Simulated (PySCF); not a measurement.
Species: C₅H₆O.
SMILES: `C(CCC#C)=O`

Three sets of settings were typed for PySCF runs (density fitting) on one GFN2-xTB geometry. Runs with no stated cap are allowed at least 80 cycles.

Task: One run ended without self-consistency. Which?
A. wB97X/pcSseg-1, energy threshold 1e-07 Eh
B. PBE0/def2-SVPD
C. KT2/6-31G*, DIIS off, at most 89 cycles

Result: C. The energy swings between two values 8 Eh apart, cycle after cycle, with a gradient of 1.3e+01 at cycle 89; DIIS was off. Go back to DIIS. Its energy and orbitals aren't self-consistent and shouldn't be used.

The end of its output:
```
cycle  84  E = -43.7186726955  dE =  8.044e+00  |g| = 1.348e+01  |ddm| = 4.160e+01
cycle  85  E = -51.7626676254  dE = -8.044e+00  |g| = 1.270e+01  |ddm| = 4.160e+01
cycle  86  E = -43.7186726955  dE =  8.044e+00  |g| = 1.348e+01  |ddm| = 4.160e+01
cycle  87  E = -51.7626676254  dE = -8.044e+00  |g| = 1.270e+01  |ddm| = 4.160e+01
cycle  88  E = -43.7186726955  dE =  8.044e+00  |g| = 1.348e+01  |ddm| = 4.160e+01
cycle  89  E = -51.7626676254  dE = -8.044e+00  |g| = 1.270e+01  |ddm| = 4.160e+01
SCF not converged, last energy = -51.7626676254
```

The others met their thresholds:

```json
{"settings": "PBE0/def2-SVPD", "basis functions": "171", "SCF cycles": "14", "E (Eh)": "-268.7807", "HOMO (eV)": "-7.58", "LUMO (eV)": "-0.94", "dipole (D)": "2.29"}
{"settings": "wB97X/pcSseg-1, energy threshold 1e-07 Eh", "basis functions": "132", "SCF cycles": "9", "E (Eh)": "-269.1845", "HOMO (eV)": "-9.95", "LUMO (eV)": "1.64", "dipole (D)": "2.35"}
```

Cycle counts include a coarse-grid stage where the run had one.

The values belong to the conformer `[CH:1]#[C:2][CH2:3][CH2:4][CH:5]=[O:6]`: C2–C3–C4–C5 180°, C3–C4–C5–O6 0°.

Time and hardware: 3 timed runs behind this (inputs of 12 atoms; 1 unconverged or failed) lasted 11 to 41 s of wall time each, on one thread of AMD EPYC 7B13. Among them: wB97X/pcSseg-1 NMR shielding, 11 s. The hosts were shared with other jobs.
